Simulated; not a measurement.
The input, for the program:

```yaml
crystal:
  periodic: [false, false, false]
  atoms:
    - {symbol: Be, position_ang: [-0.014781, -0.000148, 0.000000]}
    - {symbol: H, position_ang: [1.587138, 0.015915, 0.000000]}
    - {symbol: H, position_ang: [-0.739866, 1.227144, -0.003200]}
    - {symbol: H, position_ang: [-0.715109, -1.241734, 0.003200]}
basis:
  gaussian: {orbitals: "6-31++G**"}
total_charge: -1
magnetization: {spin_polarized: true, initial_magnetization: 0}
correlation: {method: ccsdt_q, electrons: valence}
scf: {lower_state_search: light}
```

```sh
$ dft run in.yaml --threads 1 --pin off --events-out ev --progress --plain --max-ram 2393MiB
```

Log:

```
624 factors; integrals over basis functions are off by at most 2.6e-7 eV
mean field evaluation 1: about -443.9396 eV, gradient 7.1e0 eV
mean field evaluation 2: about -443.9414 eV, gradient 7.1e0 eV
mean field evaluation 4: about -444.6015 eV, gradient 2.5e-1 eV
mean field evaluation 8: about -444.6026 eV, gradient 8.4e-4 eV
mean field -444.60258176 eV, -16.3388435171 hartree, gradient 2.1e-6 eV, S^2 0.000000; 0 other end points of the search recorded, 0 dependent functions left out
reference -444.60258176 eV, -16.3388435171 hartree; 4, 4 occupied and 33, 33 virtual orbitals, 624 factors
second order -2.12254488 eV of doubles, -0.00000000 eV of singles
cycle   1  -2.51019165 eV  change   -3.9e-1 eV  update   5.0e-2
cycle   2  -2.70104281 eV  change   -1.9e-1 eV  update   2.0e-2
cycle   3  -2.70873320 eV  change   -7.7e-3 eV  update   5.4e-3
cycle   4  -2.71112632 eV  change   -2.4e-3 eV  update   2.3e-3
cycle   5  -2.71107154 eV  change    5.5e-5 eV  update   7.1e-4
cycle   6  -2.71073766 eV  change    3.3e-4 eV  update   3.0e-4
cycle   7  -2.71076142 eV  change   -2.4e-5 eV  update   8.7e-5
cycle   8  -2.71080725 eV  change   -4.6e-5 eV  update   3.2e-5
cycle   9  -2.71081031 eV  change   -3.1e-6 eV  update   9.0e-6
cycle  10  -2.71080495 eV  change    5.4e-6 eV  update   2.7e-6
cycle  11  -2.71080426 eV  change    6.9e-7 eV  update   9.8e-7
perturbative correction -0.00047797 eV, -0.0000175652 hartree
Total energy: -447.31386399 eV, -16.4384813014 hartree
```

Ran on 1 thread of Arm Neoverse V1, shared host: 11 s wall, 0.21 GiB peak host memory.
